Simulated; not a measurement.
Input file for the program: R-B3LYP-D3(BJ)/def2-TZVP on C2H6O (a complex).

Input:
```yaml
crystal:
  periodic: [false, false, false]
  atoms:
    - {symbol: O, position_ang: [0.07441003, -0.04129854, -0.49132220]}
    - {symbol: H, position_ang: [-0.48605677, 0.69999326, -0.72772532]}
    - {symbol: H, position_ang: [0.08000578, -0.09588881, 0.46975786]}
    - {symbol: C, position_ang: [-0.31561472, -0.57559338, 2.81836382]}
    - {symbol: C, position_ang: [0.28241836, 0.59887787, 2.83904614]}
    - {symbol: H, position_ang: [-1.37441130, -0.68064121, 2.99220847]}
    - {symbol: H, position_ang: [0.22614282, -1.48953743, 2.63630151]}
    - {symbol: H, position_ang: [1.34264485, 0.70321667, 2.67351799]}
    - {symbol: H, position_ang: [-0.25797734, 1.51202439, 3.03027814]}
basis:
  gaussian:
    orbitals: def2-TZVP
hamiltonian:
  xc: b3lyp
  dispersion: d3bj
relax: {f_tol: 0.004, max_steps: 120}
scf: {lower_state_search: off}
```

Output:

```
WARN dft: RAYON_NUM_THREADS=1 ignored (pool sized by the plan → 1); use --threads N
Functional definition: B3LYP
these checks for a lower state are left out or cut short: stability, starts, cluster_reference, orbital_swaps, neighbouring_geometries, increment
integrals: 0.03 GiB planned
775 factors; their error is unknown
mean field: 0.36 GiB planned
mean field evaluation 1: about -4210.0779 eV, gradient 7.3e1 eV
mean field evaluation 2: about -4200.7807 eV, gradient 1.0e2 eV
mean field evaluation 4: about -4220.1764 eV, gradient 4.3e0 eV
mean field evaluation 8: about -4220.2156 eV, gradient 1.5e-1 eV
mean field evaluation 16: about -4220.2042 eV, gradient 2.8e-4 eV
mean field -4220.20420901 eV, -155.0896441241 hartree, gradient 5.6e-6 eV, S^2 0.000000; 0 other end points of the search recorded, 0 dependent functions left out
the calculation of the forces begins
reference -4220.20444409 eV, -155.0896527631 hartree; 13, 13 occupied and 116, 116 virtual orbitals, 775 factors
relax step   1: F+E_penalty+E_count = -4220.38041739 eV  Δ(F+E_penalty+E_count) = +0.000e0 eV  max|allowed force component| = 3.123e-1 eV/Å  Δτ_max = 0.0000 Å  (17 SCF iters, accepted)
these checks for a lower state are left out or cut short: stability, starts, cluster_reference, orbital_swaps, neighbouring_geometries, increment
integrals: 0.03 GiB planned
775 factors; their error is unknown
mean field: 0.35 GiB planned
mean field -4220.19151669 eV, -155.0891776898 hartree, gradient 2.3e-6 eV, S^2 0.000000; 0 other end points of the search recorded, 0 dependent functions left out
the calculation of the forces begins
reference -4220.19175527 eV, -155.0891864575 hartree; 13, 13 occupied and 116, 116 virtual orbitals, 775 factors
relax step   2: F+E_penalty+E_count = -4220.36372614 eV  Δ(F+E_penalty+E_count) = +1.669e-2 eV  max|allowed force component| = 9.946e-1 eV/Å  Δτ_max = 0.1950 Å  (25 SCF iters, rejected (line search))
these checks for a lower state are left out or cut short: stability, starts, cluster_reference, orbital_swaps, neighbouring_geometries, increment
integrals: 0.03 GiB planned
775 factors; their error is unknown
mean field: 0.36 GiB planned
mean field evaluation 32: about -4220.2131 eV, gradient 5.1e-4 eV
mean field -4220.21311250 eV, -155.0899713212 hartree, gradient 1.5e-6 eV, S^2 0.000000; 0 other end points of the search recorded, 0 dependent functions left out
the calculation of the forces begins
reference -4220.21334940 eV, -155.0899800269 hartree; 13, 13 occupied and 116, 116 virtual orbitals, 775 factors
relax step   3: F+E_penalty+E_count = -4220.38719724 eV  Δ(F+E_penalty+E_count) = -6.780e-3 eV  max|allowed force component| = 3.989e-1 eV/Å  Δτ_max = 0.0962 Å  (20 SCF iters, accepted)
these checks for a lower state are left out or cut short: stability, starts, cluster_reference, orbital_swaps, neighbouring_geometries, increment
integrals: 0.03 GiB planned
775 factors; their error is unknown
mean field: 0.35 GiB planned
mean field -4220.21918542 eV, -155.0901944969 hartree, gradient 2.3e-6 eV, S^2 0.000000; 0 other end points of the search recorded, 0 dependent functions left out
the calculation of the forces begins
reference -4220.21942206 eV, -155.0902031931 hartree; 13, 13 occupied and 116, 116 virtual orbitals, 775 factors
relax step   4: F+E_penalty+E_count = -4220.39271642 eV  Δ(F+E_penalty+E_count) = -5.519e-3 eV  max|allowed force component| = 2.379e-2 eV/Å  Δτ_max = 0.0707 Å  (19 SCF iters, accepted)
these checks for a lower state are left out or cut short: stability, starts, cluster_reference, orbital_swaps, neighbouring_geometries, increment
integrals: 0.03 GiB planned
775 factors; their error is unknown
mean field: 0.36 GiB planned
mean field -4220.21903216 eV, -155.0901888646 hartree, gradient 2.3e-6 eV, S^2 0.000000; 0 other end points of the search recorded, 0 dependent functions left out
the calculation of the forces begins
reference -4220.21926814 eV, -155.0901975368 hartree; 13, 13 occupied and 116, 116 virtual orbitals, 775 factors
relax step   5: F+E_penalty+E_count = -4220.39306849 eV  Δ(F+E_penalty+E_count) = -3.521e-4 eV  max|allowed force component| = 7.187e-3 eV/Å  Δτ_max = 0.0331 Å  (20 SCF iters, accepted)
these checks for a lower state are left out or cut short: stability, starts, cluster_reference, orbital_swaps, neighbouring_geometries, increment
integrals: 0.03 GiB planned
775 factors; their error is unknown
mean field: 0.36 GiB planned
mean field -4220.21522589 eV, -155.0900489868 hartree, gradient 2.2e-6 eV, S^2 0.000000; 0 other end points of the search recorded, 0 dependent functions left out
the calculation of the forces begins
reference -4220.21546009 eV, -155.0900575936 hartree; 13, 13 occupied and 116, 116 virtual orbitals, 775 factors
relax step   6: F+E_penalty+E_count = -4220.39033229 eV  Δ(F+E_penalty+E_count) = +2.736e-3 eV  max|allowed force component| = 4.535e-1 eV/Å  Δτ_max = 0.0944 Å  (20 SCF iters, rejected (line search))
these checks for a lower state are left out or cut short: stability, starts, cluster_reference, orbital_swaps, neighbouring_geometries, increment
integrals: 0.03 GiB planned
775 factors; their error is unknown
mean field: 0.35 GiB planned
mean field -4220.21886098 eV, -155.0901825739 hartree, gradient 2.2e-6 eV, S^2 0.000000; 0 other end points of the search recorded, 0 dependent functions left out
the calculation of the forces begins
reference -4220.21909598 eV, -155.0901912101 hartree; 13, 13 occupied and 116, 116 virtual orbitals, 775 factors
relax step   7: F+E_penalty+E_count = -4220.39316818 eV  Δ(F+E_penalty+E_count) = -9.969e-5 eV  max|allowed force component| = 2.356e-2 eV/Å  Δτ_max = 0.0262 Å  (19 SCF iters, accepted)
these checks for a lower state are left out or cut short: stability, starts, cluster_reference, orbital_swaps, neighbouring_geometries, increment
integrals: 0.03 GiB planned
775 factors; their error is unknown
mean field: 0.35 GiB planned
mean field evaluation 64: about -4220.2099 eV, gradient 2.7e0 eV
mean field -4220.21850384 eV, -155.0901694494 hartree, gradient 2.1e-6 eV, S^2 0.000000; 0 other end points of the search recorded, 0 dependent functions left out
the calculation of the forces begins
reference -4220.21873794 eV, -155.0901780524 hartree; 13, 13 occupied and 116, 116 virtual orbitals, 775 factors
relax step   8: F+E_penalty+E_count = -4220.39311950 eV  Δ(F+E_penalty+E_count) = +4.868e-5 eV  max|allowed force component| = 1.369e-1 eV/Å  Δτ_max = 0.0474 Å  (19 SCF iters, rejected (line search))
these checks for a lower state are left out or cut short: stability, starts, cluster_reference, orbital_swaps, neighbouring_geometries, increment
integrals: 0.03 GiB planned
775 factors; their error is unknown
mean field: 0.36 GiB planned
mean field -4220.21837637 eV, -155.0901647648 hartree, gradient 2.2e-6 eV, S^2 0.000000; 0 other end points of the search recorded, 0 dependent functions left out
the calculation of the forces begins
reference -4220.21861101 eV, -155.0901733877 hartree; 13, 13 occupied and 116, 116 virtual orbitals, 775 factors
relax step   9: F+E_penalty+E_count = -4220.39323284 eV  Δ(F+E_penalty+E_count) = -6.466e-5 eV  max|allowed force component| = 1.284e-2 eV/Å  Δτ_max = 0.0159 Å  (20 SCF iters, accepted)
these checks for a lower state are left out or cut short: stability, starts, cluster_reference, orbital_swaps, neighbouring_geometries, increment
integrals: 0.03 GiB planned
775 factors; their error is unknown
mean field: 0.36 GiB planned
mean field -4220.21884590 eV, -155.0901820198 hartree, gradient 2.1e-6 eV, S^2 0.000000; 0 other end points of the search recorded, 0 dependent functions left out
the calculation of the forces begins
reference -4220.21908009 eV, -155.0901906262 hartree; 13, 13 occupied and 116, 116 virtual orbitals, 775 factors
relax step  10: F+E_penalty+E_count = -4220.39334564 eV  Δ(F+E_penalty+E_count) = -1.128e-4 eV  max|allowed force component| = 7.309e-2 eV/Å  Δτ_max = 0.0321 Å  (19 SCF iters, accepted)
these checks for a lower state are left out or cut short: stability, starts, cluster_reference, orbital_swaps, neighbouring_geometries, increment
integrals: 0.03 GiB planned
775 factors; their error is unknown
mean field: 0.36 GiB planned
mean field -4220.21887257 eV, -155.0901829997 hartree, gradient 2.3e-6 eV, S^2 0.000000; 0 other end points of the search recorded, 0 dependent functions left out
the calculation of the forces begins
reference -4220.21910657 eV, -155.0901915992 hartree; 13, 13 occupied and 116, 116 virtual orbitals, 775 factors
relax step  11: F+E_penalty+E_count = -4220.39343587 eV  Δ(F+E_penalty+E_count) = -9.023e-5 eV  max|allowed force component| = 2.283e-2 eV/Å  Δτ_max = 0.0053 Å  (21 SCF iters, accepted)
these checks for a lower state are left out or cut short: stability, starts, cluster_reference, orbital_swaps, neighbouring_geometries, increment
integrals: 0.03 GiB planned
775 factors; their error is unknown
mean field: 0.36 GiB planned
mean field evaluation 96: about -4220.2189 eV, gradient 6.1e-3 eV
mean field -4220.21894242 eV, -155.0901855666 hartree, gradient 2.3e-6 eV, S^2 0.000000; 0 other end points of the search recorded, 0 dependent functions left out
the calculation of the forces begins
reference -4220.21917620 eV, -155.0901941580 hartree; 13, 13 occupied and 116, 116 virtual orbitals, 775 factors
relax step  12: F+E_penalty+E_count = -4220.39344959 eV  Δ(F+E_penalty+E_count) = -1.372e-5 eV  max|allowed force component| = 9.463e-3 eV/Å  Δτ_max = 0.0149 Å  (20 SCF iters, accepted)
these checks for a lower state are left out or cut short: stability, starts, cluster_reference, orbital_swaps, neighbouring_geometries, increment
integrals: 0.03 GiB planned
775 factors; their error is unknown
mean field: 0.36 GiB planned
mean field -4220.21899591 eV, -155.0901875325 hartree, gradient 2.3e-6 eV, S^2 0.000000; 0 other end points of the search recorded, 0 dependent functions left out
the calculation of the forces begins
reference -4220.21922946 eV, -155.0901961153 hartree; 13, 13 occupied and 116, 116 virtual orbitals, 775 factors
relax step  13: F+E_penalty+E_count = -4220.39348754 eV  Δ(F+E_penalty+E_count) = -3.795e-5 eV  max|allowed force component| = 1.634e-2 eV/Å  Δτ_max = 0.0126 Å  (20 SCF iters, accepted)
these checks for a lower state are left out or cut short: stability, starts, cluster_reference, orbital_swaps, neighbouring_geometries, increment
integrals: 0.03 GiB planned
775 factors; their error is unknown
mean field: 0.35 GiB planned
mean field -4220.21892245 eV, -155.0901848327 hartree, gradient 2.3e-6 eV, S^2 0.000000; 0 other end points of the search recorded, 0 dependent functions left out
the calculation of the forces begins
reference -4220.21915577 eV, -155.0901934074 hartree; 13, 13 occupied and 116, 116 virtual orbitals, 775 factors
relax step  14: F+E_penalty+E_count = -4220.39349848 eV  Δ(F+E_penalty+E_count) = -1.094e-5 eV  max|allowed force component| = 7.395e-3 eV/Å  Δτ_max = 0.0088 Å  (20 SCF iters, accepted)
these checks for a lower state are left out or cut short: stability, starts, cluster_reference, orbital_swaps, neighbouring_geometries, increment
integrals: 0.03 GiB planned
775 factors; their error is unknown
mean field: 0.35 GiB planned
mean field -4220.21891322 eV, -155.0901844936 hartree, gradient 2.0e-6 eV, S^2 0.000000; 0 other end points of the search recorded, 0 dependent functions left out
the calculation of the forces begins
reference -4220.21914643 eV, -155.0901930642 hartree; 13, 13 occupied and 116, 116 virtual orbitals, 775 factors
relax step  15: F+E_penalty+E_count = -4220.39350203 eV  Δ(F+E_penalty+E_count) = -3.546e-6 eV  max|allowed force component| = 3.714e-3 eV/Å  Δτ_max = 0.0047 Å  (21 SCF iters, accepted)
Total energy: -4220.39373525 eV, -155.0966090847 hartree
Atom 0 at     0.136753     0.073442    -0.506618 Å, force    -0.000645     0.000090    -0.000358 eV/Å
Atom 1 at    -0.676799     0.522127    -0.757636 Å, force     0.001158    -0.000602     0.001193 eV/Å
Atom 2 at     0.116476     0.040175     0.458913 Å, force    -0.000477     0.000536    -0.000989 eV/Å
Atom 3 at    -0.314940    -0.584439     2.814572 Å, force    -0.001085    -0.001607    -0.000208 eV/Å
Atom 4 at     0.313387     0.582951     2.864776 Å, force     0.002102     0.002037    -0.000148 eV/Å
Atom 5 at    -1.394430    -0.653280     2.876387 Å, force     0.002658     0.000561    -0.000314 eV/Å
Atom 6 at     0.224844    -1.518247     2.713518 Å, force    -0.000572     0.001388     0.000542 eV/Å
Atom 7 at     1.393005     0.652159     2.806955 Å, force    -0.003714    -0.001063     0.000019 eV/Å
Atom 8 at    -0.226735     1.516264     2.969560 Å, force     0.000575    -0.001341     0.000262 eV/Å
Dipole moment:    -0.294002     0.142224     0.350888 e Å
Checks for a lower state left out: stability, starts, cluster_reference, orbital_swaps, neighbouring_geometries, increment
```

Self-consistency was reached.

Cost: roughly 25 core-seconds.
